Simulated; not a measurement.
A made-up structure of CCl$_{2}$F (charge +1), singlet:

```
4
angstrom
F 0.6085 0.8693 0.9634
C 0.0300 0.0428 0.0475
Cl 0.3799 -1.3217 -0.1660
Cl -1.0183 0.4096 -0.8449
```

It is relaxed with PBE-D4/def2-SVP and then PBE0-D4/def2-TZVP. Atoms count as bonded within 1.22 times the sum of their covalent radii (H–H: 0.88 Å). The end point is not checked to be a true minimum.

Problem. Does its bonding change? (A judgement: the text doesn't fix the answer.)

Solution. By the calculation: Yes. Formed: none; broken: Cl3–Cl4.

Where it ends: The first stage lowers the energy by 3.69 eV in 7 steps. It ends as CCl₂F ([F][C]([Cl])[Cl]), total charge +1:
```xyz
4
angstrom
F 0.5636 0.8051 0.8922
C 0.0279 0.0398 0.0441
Cl 0.5672 -1.4909 -0.0492
Cl -1.1587 0.6460 -0.8872
```

Labels in which every atom is bracketed show which atoms are joined, not bond orders.

For scale, one of the runs: PBE0-D4/def2-TZVP relaxation, 136 basis functions, launched by `dft run in.yaml --threads 2 --pin off --events-out ev --progress --plain --max-ram 4352MiB`. The run took about 16 s on 2 CPU threads of an Arm Neoverse V1 (shared host).
